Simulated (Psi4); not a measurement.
A dimer, CH4 ··· C2H6 (SMILES C and CC); the first 5 atoms form monomer A.

```
13

C      0.0000     0.0000     0.0000
H     -0.6473    -0.7586    -0.4380
H     -0.3596     0.9894    -0.2794
H     -0.0096    -0.0968     1.0848
H      1.0165    -0.1340    -0.3675
C      2.2060     3.3196    -0.3399
C      2.5254     2.6890    -1.6926
H      3.0599     3.8776     0.0494
H      1.9435     2.5607     0.3998
H      1.3655     4.0125    -0.4135
H      1.6715     2.1311    -2.0819
H      3.3659     1.9960    -1.6189
H      2.7881     3.4480    -2.4322
```

Question: What interaction energy does SAPT0/jun-cc-pVDZ, frozen core in Psi4 give, and which attractive term is the largest?

Answer: Total -1.47 kJ/mol: electrostatics -0.87, exchange 2.69, induction -0.16, dispersion -3.12. The most attractive term is dispersion.
